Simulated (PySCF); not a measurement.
## Simulated absorption spectrum

Borole, C₄H₅B.
Bonds: B1–C2, C2–C3 (double), C3–C4, C4–C5 (double), B1–C5. Hydrogens: H6 on B1; H7 on C2; H8 on C3; H9 on C4; H10 on C5.

Method used: PySCF 2.14.0, density-fitted response routines, TDDFT PBE0/def2-SVPD, vertical, gas phase, core orbitals frozen in the response. Isolated species at its PBE0-D3(BJ)/def2-SVP geometry, gas phase.

Computed states:

```tsv
state	E (eV)	f
S1	2.39	0.0034
S2	4.41	0.0001
S3	4.42	0.0010
S4	5.73	0.0001
S5	5.94	0.056
S6	6.44	0.0000
S7	6.71	0.0000
S8	7.14	0.0000
S9	7.26	0.045
S10	7.61	0.173
```

Each state is given a Gaussian of 0.5 eV full width at half maximum, with ε(max) = 2.175×10⁸ f / Δν̃ (Δν̃ the width in cm⁻¹). The cross-section is σ = 3.8235×10⁻²¹ ε cm², given in Mb (10⁻¹⁸ cm²). The width is an assumption, not a result. The curve ends short of the highest state used, and states not computed would add to its high-energy end.

Question: Give the broadened spectrum and its maxima.

Answer: 
E (eV), σ (Mb) and a bar:
```
     1.64       0.00 
     1.77       0.01 
     1.89       0.04 
     2.02       0.15 
     2.14       0.35 #
     2.26       0.57 ##
     2.39       0.69 ##
     2.51       0.59 ##
     2.64       0.35 #
     2.76       0.15 
     2.89       0.04 
     3.01       0.01 
     3.14       0.00 
     3.26       0.00 
     3.39       0.00 
     3.51       0.00 
     3.64       0.00 
     3.76       0.00 
     3.89       0.01 
     4.01       0.03 
     4.14       0.09 
     4.26       0.17 
     4.39       0.23 #
     4.51       0.21 #
     4.64       0.14 
     4.76       0.06 
     4.89       0.02 
     5.01       0.01 
     5.14       0.01 
     5.26       0.07 
     5.39       0.41 #
     5.51       1.50 ####
     5.64       4.28 ###########
     5.76       8.11 ######################
     5.89      11.31 ##############################
     6.01      11.02 #############################
     6.14       7.48 ####################
     6.26       3.75 ##########
     6.39       1.24 ###
     6.51       0.34 #
     6.64       0.19 #
     6.76       0.63 ##
     6.89       2.22 ######
     7.01       5.42 ##############
```

Maxima: 519 nm (2.39 eV), ε about 180, made up of S1 (100%); 280 nm (4.42 eV), ε about 60, made up of S3 (95%); 209 nm (5.94 eV), ε about 3000, made up of S5 (100%) (ε in L mol⁻¹ cm⁻¹; maxima over ε = 5, shares over 10%). At its high-energy end, 7.01 eV, the curve is still rising (ε about 1400, from S9 and S10).

Question: What would ε be at 5.94 eV, the highest of these maxima, with half the width (0.25 eV)?

Answer: About 6080 L mol⁻¹ cm⁻¹ against 3040, a factor of about 2.00; a lone state at its own centre would give exactly 2.

Question: Coming from long wavelengths, where does ε first pass 100 L mol⁻¹ cm⁻¹?

Answer: At about 574 nm (2.16 eV), 0.23 eV below S1.

Question: Does any computed singlet lie in the visible range?

Answer: S1 lies in the visible range (380 to 750 nm), at 519 nm, f = 0.0034; light of that wavelength is green, and its complementary colour is purple.

The vertical ionisation energy (ΔSCF) is 8.78 eV, 1.17 eV above S10.

Time and hardware: the TDDFT PBE0/def2-SVPD run behind this (10 atoms in its input) took 16 s of wall time on one thread (processor not recorded).
